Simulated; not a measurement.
Which is lower?

Two relaxed structures of C4H5 (charge -1), closed shell (PBE0-D4/def2-TZVPD; forces vanish, vibrations not checked).

A:

```xyz
9
angstrom
C -0.2489 1.4055 -0.6138
C 0.1779 0.1508 0.0354
C 1.1320 -0.5041 0.6591
C -0.2914 -1.1914 0.3658
H -0.5218 1.2532 -1.6691
H 0.5555 2.1539 -0.5798
H -1.1350 1.8420 -0.1283
H -0.9808 -1.3767 1.2043
H -0.3564 -1.9881 -0.3918
```

B:

```
atom    x (Å)    y (Å)    z (Å)
  C1  -0.1904   1.3841  -0.6635
  C2   0.0430   0.2562   0.0053
  C3   0.8517  -0.3993   1.0462
  C4  -0.2381  -1.1778   0.2953
  H5  -1.0148   1.1960  -1.3884
  H6   0.6701  -0.1769   2.1000
  H7   1.8898  -0.6704   0.8417
  H8  -1.1303  -1.4594   0.8582
  H9   0.0894  -1.9531  -0.4004
```

Basis: def2-TZVPPD; cores frozen in the correlated methods. B3LYP uses VWN-RPA correlation.

**Question.** Which structure is lower at CCSD(T), and by how much? (Judge from chemistry; the value comes from the calculation.)

**Answer.** Computed: A, by 24.5 kJ/mol (electronic energy, against the other). By their contacts, A is C₄H₅ ([CH3][C]1[C][CH2]1), total charge -1 and B is C₄H₅ ([CH][C]1[CH2][CH2]1), total charge -1.

All methods give the same order:

| method | E(B) − E(A) (kJ/mol) |
| --- | --- |
| PBE-D4 | 17.4 |
| r2SCAN-D4 | 19.1 |
| PBE0-D4 | 19.7 |
| B3LYP-D4 | 19.9 |
| wB97M-V | 24.0 |
| HF | 26.8 |
| MP2 | 29.1 |
| CCSD | 24.2 |
| CCSD(T) | 24.5 |

No T1 diagnostic of these runs exceeds 0.014.

Labels in which every atom is bracketed show which atoms are joined, not bond orders.

For scale, one of the runs: CCSD(T)/def2-TZVPPD, 233 basis functions, launched by `dft run in.yaml --threads 2 --pin off --events-out ev --progress --plain --max-ram 4352MiB`. Time: 7.9 min of wall clock on 2 CPU threads of an Arm Neoverse V2; the host was shared. Peak host memory: 1.8 GiB.
